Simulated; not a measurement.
A nudged elastic band was laid between two geometries of H2 + H5NSi (9 atoms, charge 0, multiplicity 1).

These are results of an electronic-structure code, RKS PBE0-D4/def2-SVP, not measurements.

- movable images: 7
- climbing image: yes
- spring: 5.0 eV/Å²
- optimiser: quadratic models (default)
- start path: through a guess of the saddle point
- force threshold: 0.03 eV/Å
- iteration limit: 60
- end points: relaxed

Image 0:

```xyz
9
Properties=species:S:1:pos:R:3
Si -0.294 0.526 0.039
N 0.045 -0.035 1.647
H -0.720 -0.370 2.223
H 0.712 0.476 2.215
H 1.010 0.729 -0.659
H -1.058 1.816 -0.063
H -1.102 -0.523 -0.652
H 1.721 -2.890 1.745
H 1.336 -2.232 1.685
```

Image 8:

```xyz
9
Properties=species:S:1:pos:R:3
Si 0.361 0.019 -0.445
N -0.007 -0.603 2.381
H -0.971 -0.858 2.591
H 0.219 0.188 2.983
H 0.548 0.343 -1.903
H 0.457 1.315 0.286
H -0.988 -0.604 -0.326
H 1.458 -0.923 -0.083
H 0.572 -1.380 2.697
```

(1) What changes between the two ends?

(2) What energy profile does the band end with?

(3) What is the geometry of the highest image?

Answers

(1) Bonds broken: Si1–N2, H8–H9. Bonds formed: Si1–H8, N2–H9. H2 + H5NSi becomes H3N + H4Si.

(2) The forces met the threshold. The highest image is number 4 of 0 to 8, 41.7 kcal/mol above the first end and 42.0 kcal/mol above the last; the last end lies 0.3 kcal/mol below the first. Neighbouring images differ by up to 1.4 eV, so the band resolves the path poorly. A vibrational analysis at the climbing image gives one clearly imaginary mode, 1341i cm⁻¹: a first-order saddle point. The orbitals stay closed-shell, which can raise the energy where a bond breaks towards radicals; this wasn't checked here.

```
image  path coordinate (Å)  energy (kcal/mol)  Si1–N2 (Å)  H8–H9 (Å)  Si1–H8 (Å)
    0                 0.00                0.0        1.74       0.76        4.32
    1                 0.80                0.1        1.74       0.76        3.87
    2                 1.60                1.0        1.74       0.76        3.22
    3                 2.40               10.5        1.76       0.78        2.47
    4                 3.20               41.7        1.90       1.16        1.89
    5                 4.09               22.5        2.22       1.86        1.55
    6                 4.99                7.2        2.62       2.23        1.50
    7                 5.87                0.0        2.85       2.78        1.49
    8                 6.76               -0.3        2.92       2.95        1.49
```

(3) 
```xyz
9
Properties=species:S:1:pos:R:3
Si 0.061 -0.069 0.111
N 0.161 -0.259 2.001
H -0.726 -0.332 2.505
H 0.760 0.423 2.471
H 1.304 0.350 -0.597
H -0.715 1.244 0.172
H -0.909 -0.967 -0.578
H 1.000 -1.652 0.522
H 0.713 -1.239 1.573
```

The run took 3.6 min on 1 thread of Intel(R) Xeon(R) Platinum 8375C CPU @ 2.90GHz (Ice Lake), on a shared host, peak memory 0.14 GiB.
